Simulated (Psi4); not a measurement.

Aim: a comparison of 3 runs (MS0/cc-pVTZ-F12, CCSD/6-31G*) of C2H3P. 

The results are computed with Psi4 1.11.

1 further run of the same task is left out (set aside as unsound or not needed).

## (1) The structure to begin with

C2H3P: 6 atoms, total charge 0, spin state singlet. SMILES: `C1=CP1`. Geometry: relaxed at GFN2-xTB.

Bond lengths: C1–C2 1.305 Å, C1–P3 1.840 Å, C2–P3 1.840 Å, C1–H4 1.067 Å, C2–H5 1.067 Å, P3–H6 1.423 Å. Angles: C1–C2–P3 69.2°, C2–C1–P3 69.2°, C1–P3–C2 41.5°, C1–C2–H5 145.9°, P3–C2–H5 144.8°, C2–C1–H4 145.7°, P3–C1–H4 145.0°, C1–P3–H6 97.8°, C2–P3–H6 97.8°.

## (2) A single-point energy at MS0/cc-pVTZ-F12 (density fitting with cc-pvtz-jkfit) (run 1)

Contents of job.dat:

```
memory 1600 MB

molecule m {
  0 1
  C
  C 1 1.304783
  P 2 1.839573 1 69.23082
  H 1 1.066629 2 145.74242 3 -177.198
  H 2 1.06655 1 145.87729 4 0.01655
  H 3 1.42305 2 97.82927 5 89.70968
  no_reorient
  no_com
}

set {
  basis                cc-pVTZ-F12
  reference            rks
  scf_type             df
  df_basis_scf         cc-pvtz-jkfit
  basis_guess          STO-3G
  dft_radial_points    99
  dft_spherical_points 974
}

energy("ms0")
print_variables()
```

The run is started by

```sh
psi4 -i job.dat -o job.out -n 1
```

job.out:

```text
[...]
  Running in c1 symmetry.
[...]
  Nuclear repulsion =   89.480769212548196
[...]
  Multiplicity = 1
[...]
  Nalpha       = 15
  Nbeta        = 15
[...]
    Number of basis functions: 22
[...]
   @DF-RKS iter   1:  -414.56518615111821   -1.24413e+00   5.57073e-03 ADIIS/DIIS
[...]
   @DF-RKS iter   8:  -419.43084455212949   -1.41551e-08   5.71871e-07 DIIS
[...]
    Orbital Energies [Eh]
    ---------------------
    Doubly Occupied:
       1A    -76.702105     2A    -10.056186     3A    -10.055175
       4A     -6.481569     5A     -4.592345     6A     -4.589961
       7A     -4.586862     8A     -0.803061     9A     -0.550452
      10A     -0.549216    11A     -0.464885    12A     -0.359406
      13A     -0.300760    14A     -0.269506    15A     -0.219661
[...]
  @DF-RKS Final Energy:  -419.43084455212949
   => Energetics <=
    Nuclear Repulsion Energy =             89.4807692125481964
    One-Electron Energy =                -753.5878069620825954
    Two-Electron Energy =                 279.9820314913154675
    DFT Exchange-Correlation Energy =     -35.3058382939105897
    Empirical Dispersion Energy =           0.0000000000000000
    VV10 Nonlocal Energy =                  0.0000000000000000
    Total Energy =                       -419.4308445521294857
[...]
 Multipole Moments:
 ------------------------------------------------------------------------------------
     Multipole            Electronic (a.u.)      Nuclear  (a.u.)        Total (a.u.)
 ------------------------------------------------------------------------------------
 L = 1.  Multiply by 2.5417464519 to convert [e a0] to [Debye]
 Dipole X            :          1.0574534           -1.2206689           -0.1632155
 Dipole Y            :         -2.0701626            2.6603292            0.5901666
 Dipole Z            :         -0.0007554            0.0014305            0.0006751
 Magnitude           :                                                    0.6123205
[...]
```

Run time: 4.4 min. Hardware: 1 thread of AMD EPYC 7R43 (Zen 3), shared host; peak memory 1.3 GiB.

## (3) A single-point energy at MS0/cc-pVTZ-F12 (density fitting) (run 2)

Contents of input.json:

```json
{
  "schema_name": "qcschema_input",
  "schema_version": 1,
  "molecule": {
    "schema_name": "qcschema_molecule",
    "schema_version": 2,
    "symbols": ["C", "C", "P", "H", "H", "H"],
    "geometry": [-1.14067648, -0.91929507, -0.38886784, 0.68011243, 0.49760268, -1.25876547, 1.4876491, -0.75779907, 1.88073103, -2.94661215, -1.73032773, -0.76783352, 1.33839853, 1.60244996, -2.81058967, 0.58112858, 1.30735033, 3.34532547],
    "molecular_charge": 0,
    "molecular_multiplicity": 1,
    "fix_com": true,
    "fix_orientation": true
  },
  "driver": "energy",
  "model": {
    "method": "ms0",
    "basis": "cc-pVTZ-F12"
  },
  "keywords": {
    "reference": "rks",
    "scf_type": "df"
  }
}
```

The run is started by

```sh
psi4 --qcschema input.json -n 1 --memory 1600MB
```

stdout:

```text
[...]
  Running in c1 symmetry.
[...]
  Nuclear repulsion =   89.480762175192268
[...]
  Multiplicity = 1
[...]
  Nalpha       = 15
  Nbeta        = 15
[...]
    Number of basis functions: 222
[...]
   @DF-RKS iter   1:  -419.02871866390558   -3.01789e-02   4.08665e-03 DIIS/ADIIS
[...]
   @DF-RKS iter  10:  -419.43020367434195   -1.28741e-07   3.45028e-07 DIIS
[...]
    Orbital Energies [Eh]
    ---------------------
    Doubly Occupied:
       1A    -76.699432     2A    -10.055651     3A    -10.054640
       4A     -6.481993     5A     -4.593000     6A     -4.590584
       7A     -4.587474     8A     -0.803113     9A     -0.550512
      10A     -0.549189    11A     -0.464896    12A     -0.359410
      13A     -0.300766    14A     -0.269566    15A     -0.219636
[...]
  @DF-RKS Final Energy:  -419.43020367434195
   => Energetics <=
    Nuclear Repulsion Energy =             89.4807621751922682
    One-Electron Energy =                -753.5882249826699990
    Two-Electron Energy =                 279.9828413409845780
    DFT Exchange-Correlation Energy =     -35.3055822078487935
    Empirical Dispersion Energy =           0.0000000000000000
    VV10 Nonlocal Energy =                  0.0000000000000000
    Total Energy =                       -419.4302036743419535
[...]
 Multipole Moments:
 ------------------------------------------------------------------------------------
     Multipole            Electronic (a.u.)      Nuclear  (a.u.)        Total (a.u.)
 ------------------------------------------------------------------------------------
 L = 1.  Multiply by 2.5417464519 to convert [e a0] to [Debye]
 Dipole X            :        -18.9043017           18.5242672           -0.3800346
 Dipole Y            :         12.9480825          -12.7176678            0.2304147
 Dipole Z            :        -18.5146230           18.0920679           -0.4225551
 Magnitude           :                                                    0.6132455
[...]
```

The result, in JSON:

```text
{
 "driver": "energy",
 "model": {
  "method": "ms0",
  "basis": "cc-pVTZ-F12"
 },
 "success": true,
 "return_result": -419.43020367434195,
 "properties": {
  "calcinfo_nbasis": 222,
  "calcinfo_nmo": 222,
  "calcinfo_nalpha": 15,
  "calcinfo_nbeta": 15,
  "calcinfo_natom": 6,
  "nuclear_repulsion_energy": 89.48076217519227,
  "return_energy": -419.43020367434195,
  "scf_one_electron_energy": -753.58822498267,
  "scf_two_electron_energy": 279.9828413409846,
  "scf_xc_energy": -35.30558220784879,
  "scf_dipole_moment": [-0.3800345607404303, 0.2304146637203104, -0.4225550826506961],
  "scf_total_energy": -419.43020367434195,
  "scf_iterations": 10
 }
}
```

Wall time 71 s (1 thread of AMD EPYC 7R43 (Zen 3), shared host); peak memory 1.4 GiB.

## (4) A single-point energy at CCSD/6-31G(d) (Cartesian functions) (run 3)

Contents of c2h3p.sdf:

```

     RDKit          3D

  6  6  0  0  0  0  0  0  0  0999 V2000
   -0.6036   -0.4865   -0.2058 C   0  0  0  0  0  0  0  0  0  0  0  0
    0.3599    0.2633   -0.6661 C   0  0  0  0  0  0  0  0  0  0  0  0
    0.7872   -0.4010    0.9952 P   0  0  0  0  0  0  0  0  0  0  0  0
   -1.5593   -0.9156   -0.4063 H   0  0  0  0  0  0  0  0  0  0  0  0
    0.7083    0.8480   -1.4873 H   0  0  0  0  0  0  0  0  0  0  0  0
    0.3075    0.6918    1.7703 H   0  0  0  0  0  0  0  0  0  0  0  0
  2  1  2  0
  3  2  1  0
  3  1  1  0
  4  1  1  0
  5  2  1  0
  6  3  1  0
M  END
$$$$
```

Contents of job.py:

```python
import psi4
from rdkit import Chem

psi4.set_memory(1600000000)
psi4.set_num_threads(1)
psi4.core.set_output_file('psi4.out', False)

rd = Chem.SDMolSupplier('c2h3p.sdf', removeHs=False, sanitize=False)[0]
xyz = rd.GetConformer().GetPositions()
atoms = '\n'.join(f'{a.GetSymbol()} {x:.4f} {y:.4f} {z:.4f}' for a, (x, y, z) in zip(rd.GetAtoms(), xyz))
m = psi4.geometry('0 1\n' + atoms + '')

psi4.set_options({
    'scf_type': 'pk',
})

e, wfn = psi4.energy("ccsd/6-31G*", return_wfn=True)
print(f'ccsd/6-31G* energy: {e:.10f} Eh')
```

The run is started by

```sh
python job.py
```

psi4.out:

```text
[...]
  Running in c1 symmetry.
[...]
  Nuclear repulsion =   89.482436026250809
[...]
  Multiplicity = 1
[...]
  Nalpha       = 15
  Nbeta        = 15
[...]
    Number of basis functions: 55
[...]
   @RHF iter   1:  -418.07250360447949   -4.71603e-01   3.89568e-03 ADIIS/DIIS
[...]
   @RHF iter  12:  -418.10607923254355   -7.38964e-13   5.52474e-09 DIIS
[...]
    Orbital Energies [Eh]
    ---------------------
    Doubly Occupied:
       1A    -79.941035     2A    -11.263401     3A    -11.261399
       4A     -7.488752     5A     -5.383031     6A     -5.381348
       7A     -5.380871     8A     -1.111485     9A     -0.775483
      10A     -0.775077    11A     -0.660984    12A     -0.519264
      13A     -0.439312    14A     -0.391341    15A     -0.336646
[...]
  @RHF Final Energy:  -418.10607923254355
   => Energetics <=
    Nuclear Repulsion Energy =             89.4824360262508094
    One-Electron Energy =                -752.9581776856474562
    Two-Electron Energy =                 245.3696624268530400
    Total Energy =                       -418.1060792325435500
[...]
 Multipole Moments:
 ------------------------------------------------------------------------------------
     Multipole            Electronic (a.u.)      Nuclear  (a.u.)        Total (a.u.)
 ------------------------------------------------------------------------------------
 L = 1.  Multiply by 2.5417464519 to convert [e a0] to [Debye]
 Dipole X            :          1.5535033           -1.9160605           -0.3625571
 Dipole Y            :         -1.2066039            1.4262384            0.2196345
 Dipole Z            :          1.2879252           -1.6915726           -0.4036474
 Magnitude           :                                                    0.5853359
[...]
      * MP2 total energy                      = -418.484593552016179
[...]
      * CCSD total energy                     = -418.513636689136547
```

The script printed:

```text
ccsd/6-31G* energy: -418.5136366891 Eh
```

Run time: 17 s. Hardware: 1 thread of AMD EPYC 7R43 (Zen 3), shared host; peak memory 0.28 GiB.

## (5) All runs side by side

| run | level | integral approximation | integration grid | energy (Eh) | dipole moment (D) | HOMO energy (eV) | LUMO energy (eV) | wall time |
| --- | --- | --- | --- | --- | --- | --- | --- | --- |
| 1 | MS0/cc-pVTZ-F12 (density fitting with cc-pvtz-jkfit) | cc-pvtz-jkfit | 99 radial × 974 angular | -419.430845 | 1.56 | -5.98 | -1.08 | 4.4 min |
| 2 | MS0/cc-pVTZ-F12 (density fitting) | program's default | 75 radial × 302 angular | -419.430204 | 1.56 | -5.98 | -1.08 | 71 s |
| 3 | CCSD/6-31G* (Cartesian functions) | none | – | -418.513637 | – | -9.16 | 3.89 | 17 s |

## (6) Outcome

| quantity | value |
| --- | --- |
| run 3: total energy | -418.51364 Eh |
| run 3: HOMO energy (Hartree–Fock orbitals) | -9.16 eV |
| run 3: LUMO energy (Hartree–Fock orbitals) | 3.89 eV |
| run 3: HOMO–LUMO gap (Hartree–Fock orbitals) | 13.05 eV |
| run 3: correlation energy | -407.6 mEh |
| run 3: T1 diagnostic | 0.009 |

All runs together took 5.8 min, the longest 4.4 min.
